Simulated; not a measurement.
System: rock-salt CaTe. Method: Hartree–Fock (PAW).

Run with plane-wave cutoff 460 eV, 8×8×8 k mesh, Fermi–Dirac smearing 0.01 eV, scalar-relativistic PAW data made under PBE.

The cell is scaled about its equilibrium volume:

```csv
V (Å³/atom),P (GPa),direct gap at Γ (eV),smallest gap on the k mesh (eV)
34.544,1.92,9.341,7.974
35.529,0.79,9.150,8.044
36.362,-0.04,8.997,8.096
37.271,-0.85,8.836,8.147
38.180,-1.56,8.683,8.193
```

The fundamental gap (8.09 eV at the equilibrium volume, on the SCF mesh) lies elsewhere than Γ–Γ.

Note: the cell is over a tenth larger than the published one: the level's own overestimate first of all, though another phase or state, or a fault of the published cell, is possible.

Spin–orbit coupling is not included; with these elements it can move the gap by several tenths of an eV or more.
